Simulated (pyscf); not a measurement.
Single points on ωB97X-D3(BJ)/def2-SVP structures (PySCF, gas phase).

Q: For F–CH(F)–O–Si(F)(F)–F (SMILES FC(F)O[Si](F)(F)F) -> HO–Si(F)(F)–F (SMILES O[Si](F)(F)F) + F–C:–F (SMILES F[C]F) [singlet], a 1,1-elimination (singlet surface; C–O, C–H broken, H–O formed), PBE/def2-TZVP gives ΔE‡ = 2.87 eV and ΔE = +2.47 eV (zero: the reactant's lowest minimum found). In which direction and how far do r²SCAN/def2-TZVP, PBE0-D3(BJ)/def2-TZVP, ωB97M-D3(BJ)/def2-TZVP move these?

A: r²SCAN: ΔE‡ = 3.10 eV, ΔE = +2.63 eV; PBE0-D3(BJ): ΔE‡ = 3.29 eV, ΔE = +2.67 eV; ωB97M-D3(BJ): ΔE‡ = 3.29 eV, ΔE = +2.38 eV. PBE's barrier lies under all of them, by 0.23 to 0.42 eV. Its reaction energy lies among theirs. On the product side the descent ends in a complex (not fully relaxed), 0.24 eV under the separated species and 1.11 eV under the saddle at ωB97X-D3(BJ)/def2-TZVP. At ωB97X-D3(BJ)/def2-TZVP the barrier from the zero used here is 3.40 eV. The same reactants have a lower exit, to O=CH–F + F–Si(F)(F)–F (barrier +1.20 eV at ωB97M-D3(BJ)/def2-TZVP, against +3.29 eV here). One saddle was located; it need not be the lowest between these sides.
